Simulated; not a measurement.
System: 2H WSe2. Method: PBE-D4 (PAW).

Task: Estimate the interlayer binding energy, layer repeat distance and gap between the layers that the calculation returns.

Result: 
- interlayer binding energy = 31.1 meV/Å²
- layer repeat distance = 6.416 Å
- gap between the layers = 3.045 Å

Spin–orbit coupling is not included.

Computed values are for the static lattice.

Cost on a shared machine: about 3.0 core-minutes (a rough figure).

The program is a quantum-chemistry and plane-wave code.
